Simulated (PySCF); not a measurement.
All values below come from PBE-D3(BJ)/def2-TZVP // B3LYP-D3(BJ)/def2-TZVP run with PySCF. Gas-phase values, no solvent. One relaxed conformer stands for a flexible species; it need not be the lowest. Excitations are Tamm–Dancoff values on a coarser integration grid. The basis has no diffuse functions, so Rydberg states are missing or too high.

Reference species (SMILES): `C=O` (neutral, multiplicity 1).

* **LUMO**: -2.53 eV
* **HOMO–LUMO gap**: 3.65 eV
* **S1 excitation (TDA)**: 3.93 eV

After one change: the LUMO increases by 0.62 eV; the HOMO–LUMO gap rises by 0.23 eV; the S1 excitation (TDA) rises by 0.21 eV.

### Question
Name the change that produced these shifts. The new species is one of these.
(A) `CCC=O` (C–C–C–O torsion 124°)
(B) `O=C[SeH]` (O–C–Se–H torsion 180°)
(C) `O=CC=O` (O–C–C–O torsion 180°)
(D) `O=C[SiH3]`

### Answer
A, `CCC=O` (C–C–C–O torsion 124°)
